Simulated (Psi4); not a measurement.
**One shape, several levels: OF (Oxygen monofluoride)**

We compute a comparison of 3 runs (ROHF/aug-cc-pCVDZ, UCCSD(T)/def2-SVP) of OF (Oxygen monofluoride). 

Program for the calculation: Psi4 1.11.

5 further runs of the same task are left out: 4 that didn't finish, 1 set aside as unsound or not needed.

## (1) The system as given

OF: 2 atoms, total charge 0, spin state doublet. As SMILES, `[O]F`. Geometry: relaxed at GFN2-xTB.

Bond lengths: O1–F2 1.298 Å.

## (2) Energy and one-electron properties at ROHF/aug-cc-pCVDZ (sfX2C, ddPCM chloroform) (run 1)

The input, fo.xyz:

```xyz
2
FO
O      0.000000     0.000000     0.000000
F      0.000000     0.000000     1.298450
```

The input, fo.py:

```python
import psi4

psi4.set_memory('1600 MB')
psi4.set_num_threads(1)
psi4.core.set_output_file('run.log', False)

with open('fo.xyz') as f:
    atoms = ''.join(f.readlines()[2:])
molecule = psi4.geometry('0 2\n' + atoms + 'symmetry c1\nno_reorient\nno_com')

psi4.set_options({
    'basis': 'aug-cc-pCVDZ',
    'reference': 'rohf',
    'scf_type': 'direct',
    'relativistic': 'x2c',
    'ddx': True,
    'ddx_model': 'pcm',
    'ddx_solvent': 'chloroform',
    'ddx_radii_set': 'uff',
})

e_tot, wfn = psi4.energy("hf", molecule=molecule, return_wfn=True)
psi4.oeprop(wfn, "MAYER_INDICES", "MULLIKEN_CHARGES", "NO_OCCUPATIONS", "MULTIPOLE(3)", "ESP_AT_NUCLEI", title="HF")
print(f'hf energy: {e_tot:.10f} Eh')
```

The run is started by

```
$ python fo.py
```

run.log:

```text
[...]
  Running in c1 symmetry.
[...]
  Nuclear repulsion =   29.343262480834841
[...]
  Multiplicity = 2
[...]
  Nalpha       = 9
  Nbeta        = 8
[...]
    Number of basis functions: 54
[...]
    WARNING: The X2C and Dirac Hamiltonians have substatially different eigenvalues!
             This is probably caused by the recontraction of the basis set.
[...]
   @DF-ROHF iter   1:  -174.22819164813140   -6.19223e-01   3.95419e-03 DIIS
[...]
   @ROHF iter  11:  -174.27608655023377   -2.73215e-08   5.91836e-07 DIIS
[...]
  @ROHF Final Energy:  -174.27608655023377
   => Energetics <=
    Nuclear Repulsion Energy =             29.3432624808348415
    One-Electron Energy =                -300.4608386711309436
    Two-Electron Energy =                  96.8418602853405446
    DD Solvation Energy =                 -0.0003706452782246
    Total Energy =                       -174.2760865502337992
[...]
 Multipole Moments:
 ------------------------------------------------------------------------------------
     Multipole            Electronic (a.u.)      Nuclear  (a.u.)        Total (a.u.)
 ------------------------------------------------------------------------------------
 L = 1.  Multiply by 2.5417464519 to convert [e a0] to [Debye]
 Dipole X            :          0.0000000            0.0000000            0.0000000
 Dipole Y            :          0.0000000            0.0000000            0.0000000
 Dipole Z            :        -22.2091498           22.0834340           -0.1257159
 Magnitude           :                                                    0.1257159
 L = 2.  Multiply by 1.3450342976 to convert [e a0^2] to [Debye ang]
 Quadrupole XX       :         -7.5847655            0.0000000           -7.5847655
 Quadrupole XY       :         -0.2446097            0.0000000           -0.2446097
[...]
```

Standard output:

```text
hf energy: -174.2760865502 Eh
```

Run time: 3.9 s. Hardware: 1 thread of Intel Xeon Platinum 8375C at 2.90GHz (Ice Lake), shared host; peak memory 0.18 GiB.

Atomic charges (e):

```tsv
atom	Mulliken
O1	+0.295
F2	-0.295
```

## (3) The charge distribution at ROHF/aug-cc-pCVDZ (sfX2C, Cartesian functions, ddPCM chloroform) (run 2)

The input, fo.in:

```
memory 1.6 GB

molecule molecule1 {
  0 2
  O      0.000000     0.000000     0.000000
  F      0.000000     0.000000     1.298450
  symmetry c1
  no_reorient
  no_com
}

set reference rohf
set scf_type direct
set puream false
set relativistic x2c
set ddx true
set ddx_model pcm
set ddx_solvent chloroform
set ddx_radii_set uff

energy_value, wavefunction = energy('scf/aug-cc-pCVDZ', return_wfn=True)
oeprop(wavefunction, 'MAYER_INDICES', 'MULLIKEN_CHARGES', 'NO_OCCUPATIONS', 'MULTIPOLE(3)', 'ESP_AT_NUCLEI')
print_variables()
```

The run is started by

```
$ psi4 -i fo.in -o fo.out -n 1
```

fo.out:

```text
[...]
  Running in c1 symmetry.
[...]
  Nuclear repulsion =   29.343262480834841
[...]
  Multiplicity = 2
[...]
  Nalpha       = 9
  Nbeta        = 8
[...]
    Number of basis functions: 58
[...]
    WARNING: The X2C and Dirac Hamiltonians have substatially different eigenvalues!
             This is probably caused by the recontraction of the basis set.
[...]
   @DF-ROHF iter   1:  -174.23139053930873   -6.23653e-01   3.69037e-03 DIIS
[...]
   @ROHF iter  11:  -174.27934596858640   -1.99624e-08   5.05285e-07 DIIS
[...]
  @ROHF Final Energy:  -174.27934596858640
   => Energetics <=
    Nuclear Repulsion Energy =             29.3432624808348415
    One-Electron Energy =                -300.4796940331764290
    Two-Electron Energy =                  96.8574566792748897
    DD Solvation Energy =                 -0.0003710955197215
    Total Energy =                       -174.2793459685864264
[...]
 Multipole Moments:
 ------------------------------------------------------------------------------------
     Multipole            Electronic (a.u.)      Nuclear  (a.u.)        Total (a.u.)
 ------------------------------------------------------------------------------------
 L = 1.  Multiply by 2.5417464519 to convert [e a0] to [Debye]
 Dipole X            :         -0.0000000            0.0000000           -0.0000000
 Dipole Y            :         -0.0000000            0.0000000           -0.0000000
 Dipole Z            :        -22.2083810           22.0834340           -0.1249470
 Magnitude           :                                                    0.1249470
 L = 2.  Multiply by 1.3450342976 to convert [e a0^2] to [Debye ang]
 Quadrupole XX       :         -6.8838402            0.0000000           -6.8838402
 Quadrupole XY       :          0.0070400            0.0000000            0.0070400
[...]
```

Run time: 4.2 s. Hardware: 1 thread of Intel Xeon Platinum 8375C at 2.90GHz (Ice Lake), shared host; peak memory 0.19 GiB.

Atomic charges (e):

```tsv
atom	Mulliken
O1	+0.462
F2	-0.462
```

## (4) The energy at UCCSD(T)/def2-SVP (run 3)

fo.xyz is that of step 2.

The input, run.py:

```python
import psi4

psi4.set_memory(1600000000)
psi4.set_num_threads(1)
psi4.core.set_output_file('run.log', False)

with open('fo.xyz') as f:
    atoms = ''.join(f.readlines()[2:])
molecule = psi4.geometry('0 2\n' + atoms + 'symmetry c1')

options = {'reference': 'uhf', 'puream': True, 'e_convergence': 1e-09, 'd_convergence': 1e-08, 'scf_type': 'pk', 'num_frozen_docc': 2, 'maxiter': 200}
psi4.set_options(options)

e, wfn = psi4.energy('ccsd(t)/def2-SVP', return_wfn=True)
print(f'total energy {e:.8f} hartree = {e * 27.211386:.5f} eV')
for k, v in sorted(psi4.core.scalar_variables().items()):
    print(f'{k:45s} {v:18.10f}')
```

The run is started by

```
$ python run.py
```

run.log:

```text
[...]
  Running in c1 symmetry.
[...]
  Nuclear repulsion =   29.343262480834841
[...]
  Multiplicity = 2
[...]
  Nalpha       = 9
  Nbeta        = 8
[...]
    Number of basis functions: 28
[...]
   @UHF iter   1:  -173.92315893496240   -6.11940e-01   1.10578e-02 ADIIS/DIIS
[...]
   @UHF iter  15:  -173.97710030962810   -1.70530e-13   2.78734e-09 DIIS
[...]
   @S^2 Observed:                7.586474791E-01
[...]
  @UHF Final Energy:  -173.97710030962810
   => Energetics <=
    Nuclear Repulsion Energy =             29.3432624808348415
    One-Electron Energy =                -300.1400154918544558
    Two-Electron Energy =                  96.8196527013915187
    Total Energy =                       -173.9771003096280992
  UHF NO Occupations:
  HONO-2 :    7  A 1.9992159
  HONO-1 :    8  A 1.9974202
[...]
 Multipole Moments:
 ------------------------------------------------------------------------------------
     Multipole            Electronic (a.u.)      Nuclear  (a.u.)        Total (a.u.)
 ------------------------------------------------------------------------------------
 L = 1.  Multiply by 2.5417464519 to convert [e a0] to [Debye]
 Dipole X            :          0.0000000            0.0000000            0.0000000
 Dipole Y            :         -0.0000000            0.0000000           -0.0000000
 Dipole Z            :          0.4425170           -0.5632697           -0.1207527
 Magnitude           :                                                    0.1207527
[...]
      * MP2 total energy                      = -174.310291064141552
[...]
      * CCSD total energy                     = -174.327250511197320
[...]
      * CCSD(T) total energy                     = -174.334642219281392
```

Run time: 3.9 s. Hardware: 1 thread of Intel Xeon Platinum 8375C at 2.90GHz (Ice Lake), shared host; peak memory 0.19 GiB.

## (5) The series

```tsv
run	level	Cartesian functions	task	energy (Eh)	dipole moment (D)	solvation energy (kJ/mol)	wall time
1	ROHF/aug-cc-pCVDZ (sfX2C, ddPCM chloroform)	no	properties	-174.276087	0.32	-1.0	3.9 s
2	ROHF/aug-cc-pCVDZ (sfX2C, Cartesian functions, ddPCM chloroform)	yes	properties	-174.279346	0.32	-1.0	4.2 s
3	UCCSD(T)/def2-SVP	no	energy	-174.334642	–	–	3.9 s
```

## (6) Summary of results

| quantity | value |
| --- | --- |
| run 3: total energy | -174.33464 Eh |
| run 3: HOMO energy (Hartree–Fock orbitals) (highest over α and β) | -14.48 eV |
| run 3: LUMO energy (Hartree–Fock orbitals) (lowest over α and β) | 2.46 eV |
| run 3: correlation energy (2 core orbitals frozen) | -357.5 mEh |
| run 3: (T) correction | -7.39 mEh |
| run 3: ⟨S²⟩ of the reference determinant | 0.759 |
| run 3: T1 diagnostic | 0.038 |

All runs together took 12 s, the longest 4.2 s.
